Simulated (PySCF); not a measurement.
**Magnetisability: SMILES C=N/N=C\CC, C₄H₈N₂**

Molfile (atoms numbered from 1):
```
C4H8N2
     RDKit          3D

 14 13  0  0  0  0  0  0  0  0999 V2000
    2.2980    0.3353   -0.7459 C   0  0  0  0  0  0  0  0  0  0  0  0
    1.6516   -0.7525   -0.6322 N   0  0  0  0  0  0  0  0  0  0  0  0
    1.1940   -1.1389    0.5611 N   0  0  0  0  0  0  0  0  0  0  0  0
   -0.0562   -1.0916    0.8100 C   0  0  0  0  0  0  0  0  0  0  0  0
   -1.1143   -0.5374   -0.0923 C   0  0  0  0  0  0  0  0  0  0  0  0
   -1.4382    0.9279    0.1980 C   0  0  0  0  0  0  0  0  0  0  0  0
    2.4591    1.0265    0.0976 H   0  0  0  0  0  0  0  0  0  0  0  0
    2.7183    0.5853   -1.7254 H   0  0  0  0  0  0  0  0  0  0  0  0
   -0.3514   -1.4896    1.7903 H   0  0  0  0  0  0  0  0  0  0  0  0
   -0.7661   -0.6440   -1.1331 H   0  0  0  0  0  0  0  0  0  0  0  0
   -2.0270   -1.1454    0.0180 H   0  0  0  0  0  0  0  0  0  0  0  0
   -2.2653    1.2806   -0.4362 H   0  0  0  0  0  0  0  0  0  0  0  0
   -0.5654    1.5699    0.0057 H   0  0  0  0  0  0  0  0  0  0  0  0
   -1.7347    1.0754    1.2481 H   0  0  0  0  0  0  0  0  0  0  0  0
  1  2  2  0
  2  3  1  0
  3  4  2  0
  4  5  1  0
  5  6  1  0
  1  7  1  0
  1  8  1  0
  4  9  1  0
  5 10  1  0
  5 11  1  0
  6 12  1  0
  6 13  1  0
  6 14  1  0
M  END
```

Method used: PySCF, GIAO PBE/pcSseg-1 magnetisability, rotational g tensor and spin-rotation constants, non-relativistic, gas phase. Geometry: PBE0-D3(BJ)/def2-SVP.

Question: How diamagnetic is it, and how anisotropic?

Answer: Isotropic -793 × 10⁻³⁰ J/T², or -47.8 × 10⁻⁶ cm³/mol; principal values -892, -826, -662 × 10⁻³⁰ J/T², anisotropy 205 × 10⁻³⁰ J/T² (root of half the summed squared differences of the principal values). The susceptibility is in cgs units.

Question: Split it along the inertial axes a, b, c into diamagnetic and paramagnetic parts about the centre of mass, with the quadrupole moment.

Answer: 
```
axis  χ (10⁻⁶ cm³/mol)  diamagnetic (10⁻⁶ cm³/mol)  paramagnetic (10⁻⁶ cm³/mol)  summed x² of all electrons (Å²)  quadrupole Θ (D Å)
   a             -46.0                      -281.9                        235.8                            115.6               +1.56
   b             -48.4                      -574.6                        526.1                             46.6               +0.39
   c             -48.9                      -688.4                        639.6                             19.8               -1.95
```
Anisotropies 2χaa − χbb − χcc = +5.2 and 2χbb − χaa − χcc = -2.0 × 10⁻⁶ cm³/mol. Θ is traceless in Buckingham's convention.

Question: And the rotational g tensor?

Answer: 
| axis | rotational constant (GHz) | g | nuclear part | electronic part |
| --- | --- | --- | --- | --- |
| a | 6.2899 | -0.0611 | 0.6357 | -0.6968 |
| b | 2.5037 | -0.0207 | 0.5982 | -0.6189 |
| c | 2.0277 | -0.0151 | 0.5942 | -0.6093 |

Asymmetric top; isotopes 12C, 1H, 14N; no vibrational averaging.

Time and hardware: the PySCF run behind this (14 atoms in its input) took 18 s (wall time) on one thread of Arm Neoverse V2, with a peak memory of 0.57 GiB. The host was shared with other jobs.
